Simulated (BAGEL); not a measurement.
**N2H (dinitrogen monohydride) at ROHF/6-31G(d) (density fitting with cc-pvqz-jkfit, spherical functions)**

What is the vertical doublet–quartet gap of N2H (dinitrogen monohydride) at ROHF/6-31G* (density fitting with cc-pvqz-jkfit, spherical functions)? 

Program for the calculation: BAGEL 1.2.2.

3 further runs of the same task are left out: 3 that didn't finish.

### Step 1. Starting point

N2H: 3 atoms, total charge 0, spin state doublet. As SMILES, `[N]=N`. The coordinates come from a PBE0-D4/def2-TZVP relaxation.

Bond lengths: N1–N2 1.165 Å, N2–H3 1.057 Å. Angles: N1–N2–H3 117.5°.

### Step 2. The energy at ROHF/6-31G(d) (density fitting with cc-pvqz-jkfit, spherical functions)

Input file input.json:

```json
{ "bagel": [

{
  "title": "molecule",
  "basis": "6-31gs.json",
  "df_basis": "cc-pvqz-jkfit",
  "angstrom": true,
  "geometry": [
    { "atom": "N", "xyz": [       0.710530,      -0.606720,       0.326180 ] },
    { "atom": "N", "xyz": [      -0.268660,      -0.217710,      -0.170100 ] },
    { "atom": "H", "xyz": [      -0.441870,       0.824430,      -0.156080 ] }
  ]
},

{
  "title": "rohf",
  "nopen": 1
},

{
  "title": "print",
  "file": "orbitals.molden",
  "orbitals": true
}

]}
```

The basis set 6-31G* is read from a file made from the Basis Set Exchange's data (not shown).

Started as:

```console
BAGEL_NUM_THREADS=1 BAGEL input.json > input.out
```

Log:

```text
* using 1 threads per process

  ===============================================================
  ===============================================================

  *** Geometry ***

  { "atom" : "N", "xyz" : [      1.342707,     -1.146535,      0.616391 ] },
  { "atom" : "N", "xyz" : [     -0.507694,     -0.411412,     -0.321442 ] },
  { "atom" : "H", "xyz" : [     -0.835013,      1.557947,     -0.294948 ] },

  Number of auxiliary basis functions:      263

  Since a DF basis is specified, we compute 2- and 3-index integrals:
    o Being stored without compression. Storage requirement is 0.002 GB

  Number of basis functions:       30
  Number of electrons      :       15

    * METHOD: MOLECULE                             0.04

  *** Open-shell HF ***

  === Nuclear Repulsion ===
    27.7196870100

      * DIIS with orbital gradients will be used.

  === ROHF iteration (6-31gs.json) ===
      0       -109.36557033          0.04262537           0.01
      1       -109.40604087          0.01713933           0.01
      2       -109.41151678          0.00891054           0.01
      3       -109.41336565          0.00382719           0.01
      4       -109.41404065          0.00195990           0.01
      5       -109.41450157          0.00111222           0.01
      6       -109.41472935          0.00028307           0.01
      7       -109.41490871          0.00012026           0.01
      8       -109.41492475          0.00003363           0.01
      9       -109.41492489          0.00001598           0.01
     10       -109.41492757          0.00000770           0.01
     11       -109.41492759          0.00000399           0.01
     12       -109.41492763          0.00000134           0.01
     13       -109.41492777          0.00000041           0.00
     14       -109.41492774          0.00000016           0.01
     15       -109.41492773          0.00000005           0.00
     16       -109.41492772          0.00000003           0.01
     17       -109.41492772          0.00000001           0.00
    * SCF iteration converged.

    * S^2 (ROHF) is 0.7500

    * Permanent dipole moment:
           (    0.219821,    -0.769827,     0.040024) a.u.

    * METHOD: ROHF                                 0.11

    * METHOD: PRINT                                0.00

  ===============================================================
```

Wall time 0.28 s (1 thread of Arm Neoverse V1, shared host).

### Step 3. The quartet

Input file calc.json:

```json
{ "bagel": [

{
  "title": "molecule",
  "basis": "6-31gs.json",
  "df_basis": "cc-pvqz-jkfit",
  "angstrom": "true",
  "geometry": [
    { "atom": "N", "xyz": [       0.710530,      -0.606720,       0.326180 ] },
    { "atom": "N", "xyz": [      -0.268660,      -0.217710,      -0.170100 ] },
    { "atom": "H", "xyz": [      -0.441870,       0.824430,      -0.156080 ] }
  ]
},

{
  "title": "rohf",
  "nopen": 3
},

{
  "title": "print",
  "file": "orbitals.molden",
  "orbitals": "true"
}

]}
```

The basis set 6-31G* is read from a file made from the Basis Set Exchange's data (not shown).

Started as:

```console
BAGEL_NUM_THREADS=1 BAGEL calc.json > calc.out
```

Log:

```text
* using 1 threads per process

  ===============================================================
  ===============================================================

  *** Geometry ***

  { "atom" : "N", "xyz" : [      1.342707,     -1.146535,      0.616391 ] },
  { "atom" : "N", "xyz" : [     -0.507694,     -0.411412,     -0.321442 ] },
  { "atom" : "H", "xyz" : [     -0.835013,      1.557947,     -0.294948 ] },

  Number of auxiliary basis functions:      263

  Since a DF basis is specified, we compute 2- and 3-index integrals:
    o Being stored without compression. Storage requirement is 0.002 GB

  Number of basis functions:       30
  Number of electrons      :       15

    * METHOD: MOLECULE                             0.04

  *** Open-shell HF ***

  === Nuclear Repulsion ===
    27.7196870100

      * DIIS with orbital gradients will be used.

  === ROHF iteration (6-31gs.json) ===
      0       -109.15929349          0.04127684           0.01
      1       -109.20238572          0.01527179           0.01
      2       -109.21026362          0.00738358           0.01
      3       -109.21325466          0.00455796           0.01
      4       -109.21590500          0.00298946           0.01
      5       -109.21779358          0.00291757           0.01
      6       -109.21916616          0.00265337           0.01
      7       -109.22155968          0.00212777           0.01
      8       -109.22330344          0.00144322           0.01
      9       -109.22410173          0.00072939           0.01
     10       -109.22441424          0.00070498           0.01
     11       -109.22435108          0.00042966           0.01
     12       -109.22450807          0.00009708           0.01
     13       -109.22447964          0.00004582           0.01
     14       -109.22447737          0.00001739           0.01
     15       -109.22447899          0.00000500           0.01
     16       -109.22448090          0.00000255           0.01
     17       -109.22448114          0.00000150           0.01
     18       -109.22448116          0.00000065           0.01
     19       -109.22448107          0.00000021           0.01
     20       -109.22448112          0.00000008           0.01
     21       -109.22448112          0.00000003           0.01
     22       -109.22448112          0.00000001           0.01
    * SCF iteration converged.

    * S^2 (ROHF) is 3.7500

    * Permanent dipole moment:
           (    0.631234,    -0.485388,     0.295387) a.u.

    * METHOD: ROHF                                 0.17

    * METHOD: PRINT                                0.00

  ===============================================================
```

Wall time 0.34 s (1 thread of Arm Neoverse V1, shared host).

### Step 4. Summary of results

Level: ROHF/6-31G* (density fitting with cc-pvqz-jkfit, spherical functions).

```
                                        quantity          value
                           doublet: total energy  -109.41493 Eh
                          doublet: dipole moment         2.04 D
                                   doublet: ⟨S²⟩          0.750
                           quartet: total energy  -109.22448 Eh
                          quartet: dipole moment         2.16 D
                                   quartet: ⟨S²⟩          3.750
vertical energy of the quartet above the doublet       5.182 eV
```

At this shape the quartet lies 5.18 eV (500 kJ/mol) above the doublet.
